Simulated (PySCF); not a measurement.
These 3 structures share the formula C4H8F2. Theory: PySCF 2.14.0, PBE0-D3(BJ)/def2-SVP geometry optimisation, gas phase. One conformer each; no zero-point energy, no entropy. No frequencies were run at this level. Point groups hold within 0.08 Å.

**Question.** Rank from lowest to highest electronic energy at this level (kcal/mol).
A. `[CH3:1][C@@H:2]([F:3])[C@@H:4]([CH3:5])[F:6]` with C1–C2–C4–C5 -169°
B. `[CH3:1][CH:2]([CH3:3])[CH:4]([F:5])[F:6]` with C1–C2–C4–F5 -60°
C. `[CH3:1][CH2:2][CH2:3][CH:4]([F:5])[F:6]` with C1–C2–C3–C4 -177°, C2–C3–C4–F5 61° (CH3CH2CH2CHF2)

**Answer.** B (0.0), C (1.5), A (6.5).

As drawn, the lowest has two fluorines on one carbon, which the highest lacks. Neighbours under 2.5 kcal/mol apart (CC(C)C(F)F and CCCC(F)F) can change places with a better method, another conformer or zero-point energy.

| SMILES | E (Eh) | E rel (kcal/mol) | dipole (D) | point group | A, B, C (MHz) |
| --- | --- | --- | --- | --- | --- |
| CC(C)C(F)F | -356.29871 | 0.0 | 2.01 | C1 | 4704, 2816, 2383 |
| CCCC(F)F | -356.29631 | 1.5 | 2.14 | C1 | 7862, 1745, 1528 |
| C[C@@H](F)[C@@H](C)F | -356.28830 | 6.5 | 2.31 | C2 | 4714, 2962, 2282 |

**Question.** As an exercise, what shares would exp(−E/RT) give at 2000 K from these electronic energies alone (no entropy, no degeneracies)?

**Answer.** RT = 3.974 kcal/mol: CC(C)C(F)F 53.2 %, CCCC(F)F 36.5 %, C[C@@H](F)[C@@H](C)F 10.3 %.

Time and hardware: 3 timed runs behind this (PBE0-D3(BJ)/def2-SVP geometry optimisation; inputs of 14 atoms) took 21 to 30 s of wall time each, on one thread of Arm Neoverse V1 (where recorded). Some hosts were shared with other jobs, which can slow a run.
